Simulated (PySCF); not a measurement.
Level sweep

Compound: isoxazole, C3H3NO.
Numbering: `[cH:1]1[cH:2][n:3][o:4][cH:5]1` (hydrogens: H6 on C1; H7 on C2; H8 on C5)

Cartesian coordinates in Å at the PBE0-D3(BJ)/def2-SVP level; atoms count from 1:
```xyz
8
C3H3NO angstrom
C      0.750   -0.208    0.103
C     -0.448   -0.924    0.373
N     -1.510   -0.228    0.061
O     -1.048    0.959   -0.420
C      0.284    0.970   -0.395
H      1.780   -0.519    0.254
H     -0.571   -1.926    0.784
H      0.764    1.876   -0.760
```

PySCF, dipoles from the SCF density, polarisabilities from static response with core orbitals frozen. Isolated species at its PBE0-D3(BJ)/def2-SVP geometry, gas phase.

Task: How do dipole and polarisability depend on functional and basis here?

Result: 

```csv
level,μ (D),error (%),α (Å³),anisotropy (Å³)
LDA/def2-SVPD,2.964,+2.2,6.41,3.09
PBE/def2-SVPD,2.861,-1.3,6.38,3.11
B3LYP/def2-SVPD,3.007,+3.7,6.27,3.03
PBE0/def2-SVPD,2.986,+3.0,6.20,2.96
BHandHLYP/def2-SVPD,3.145,+8.5,6.11,2.90
CAM-B3LYP/def2-SVPD,3.078,+6.1,6.20,2.96
wB97X-D/def2-SVPD,3.047,+5.1,6.23,2.89
LC-wPBE/def2-SVPD,3.054,+5.3,6.08,2.85
HF/def2-SVPD,3.307,+14.0,5.99,2.75
PBE0/6-31G*,2.910,+0.4,4.96,3.87
PBE0/def2-SVP,2.900,0.0,5.17,3.38
PBE0/6-31+G*,3.086,+6.4,5.99,3.05
PBE0/aug-cc-pVDZ,2.946,+1.6,6.41,2.97
PBE0/def2-TZVP,2.910,+0.4,6.00,3.12
PBE0/def2-TZVPD,2.927,+0.9,6.40,3.02
PBE0/aug-cc-pVTZ,2.928,+1.0,6.44,2.99
```

Reference dipole: 2.900 D (measured, gas; NIST CCCBDB Release 22 (SRD 101), experimental dipoles). The anisotropy is √(½[(α1 − α2)² + (α2 − α3)² + (α3 − α1)²]). For the dipole, the smallest error is 0.0% (PBE0/def2-SVP) and the largest 14.0% (HF/def2-SVPD). The dipole runs from 2.86 D (PBE/def2-SVPD) to 3.31 D (HF/def2-SVPD). No reference polarisability is at hand; against PBE0 in the largest diffuse basis at hand (aug-cc-pVTZ) the other PBE0 rows deviate by 6-31G* -23%, def2-SVP -20%, 6-31+G* -7%, def2-SVPD -4%, aug-cc-pVDZ 0%, def2-TZVP -7%, def2-TZVPD -1%. In one basis (def2-SVPD) the functionals order the polarisability from HF (lowest) to LDA (highest), a spread of 7%. With PBE0 the polarisability is 5.37 Å³ without diffuse functions (mean of 6-31G*, def2-SVP and def2-TZVP) and 6.29 Å³ with them (mean of 6-31+G*, def2-SVPD, aug-cc-pVDZ, def2-TZVPD and aug-cc-pVTZ). Measured values can belong to vibrating molecules; the computed ones are for one fixed geometry.

Time and hardware: 16 timed runs behind this (inputs of 8 atoms) took 4.3 to 60 s of wall time each (median 26 s), on one thread of Arm Neoverse V2 (where recorded). For example: TDDFT PBE0/6-31G*, 4.3 s; TDDFT PBE0/6-31+G*, 5.9 s; TDDFT PBE0/def2-TZVPD, 17 s; TDDFT CAM-B3LYP/def2-SVPD, 35 s; TDDFT LDA/def2-SVPD, 53 s; TDDFT B3LYP/def2-SVPD, 60 s. Each time covers all that its run computed. Some hosts were shared with other jobs.
